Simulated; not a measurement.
# Molecular dynamics of H$_{3}$PS

input.yaml

```yaml
crystal:
  periodic: [false, false, false]
  atoms:
    - { symbol: P, position_ang: [-0.472839, -0.50909, 0.433597] }
    - { symbol: S, position_ang: [0.79502, 0.981487, -0.479662] }
    - { symbol: H, position_ang: [0.279237, -1.656825, 0.032219] }
    - { symbol: H, position_ang: [-1.390328, -0.649471, -0.653243] }
    - { symbol: H, position_ang: [0.83881, 1.760299, 0.625588] }
basis:
  gaussian: { orbitals: def2-SVP }
hamiltonian:
  xc: b3lyp
  dispersion: d4
md:
  timestep: 0.5
  n_steps: 300
  ensemble: nvt_langevin
  temperature: 500.0
  initial_velocities: maxwell_boltzmann
  seed: 579740
  friction: 0.001
scf:
  lower_state_search: "off"
```

Run as:

```bash
$ dft run input.yaml --threads 1 --pin off --max-ram 2048MiB --backend cpu --events-out ev --progress --plain --runs-dir out
```

It starts from a relaxed structure.

Output, in part (step lines, the closing report, with atoms numbered from 0):

```
md step     0: t =     0.00 fs  T =   400.0 K  F+E_penalty+E_count = -20167.85444322 eV  E_kin = 0.258520 eV  (12 SCF iters)
[... lines left out ...]
Total energy: -20167.79314501 eV, -741.1527278578 hartree
Atom 0 at    -0.079588    -0.317431     0.970154 Å, force     0.165851    -0.199067    -0.112319 eV/Å
Atom 1 at     0.207197     0.876685    -0.838127 Å, force    -0.195865    -0.080993     0.356107 eV/Å
Atom 2 at     1.314742    -0.421285     1.402691 Å, force    -0.580694    -0.141288    -0.429797 eV/Å
Atom 3 at    -0.193930    -1.650219     0.364618 Å, force     0.356134     0.682966     0.233151 eV/Å
Atom 4 at    -0.775186     1.771905    -0.516162 Å, force     0.254573    -0.261617    -0.047142 eV/Å
Dipole moment:    -0.038337    -0.056092     0.115950 e Å
```

The steps, from the saved trajectory:

```
time (fs)  T (K)  potential energy less start (eV)
        0    400                             0.000
        5    245                             0.077
       10    151                             0.139
       15    283                             0.061
       20    309                             0.045
       25    236                             0.096
       30    276                             0.071
       35    288                             0.062
       40    266                             0.070
       45    277                             0.060
       50    270                             0.079
       55    273                             0.073
       60    250                             0.085
       65    280                             0.078
       70    352                             0.019
       75    295                             0.060
       80    213                             0.122
       85    297                             0.058
       90    286                             0.046
       95    226                             0.089
      100    270                             0.057
      105    271                             0.047
      110    243                             0.070
      115    255                             0.047
      120    252                             0.049
      125    255                             0.071
      130    268                             0.059
      135    281                             0.059
      140    296                             0.039
      145    344                             0.028
      150    274                             0.061
```

The run went to its last step. The mean temperature of the second half is 46 % below the set value. A run of 0.15 ps of so small a system gives no equilibrium averages.

The same pairs are bonded in the first frame and the last. Pairs count as bonded within 1.25 times the sum of covalent radii (0.12 Å more for H–H).

Last frame:

```xyz
5
Properties=species:S:1:pos:R:3
P -0.080 -0.317 0.970
S 0.207 0.877 -0.838
H 1.315 -0.421 1.403
H -0.194 -1.650 0.365
H -0.775 1.772 -0.516
```

The run took 2.9 min on 1 thread of Arm Neoverse V2 (shared host), peak memory 0.086 GiB.
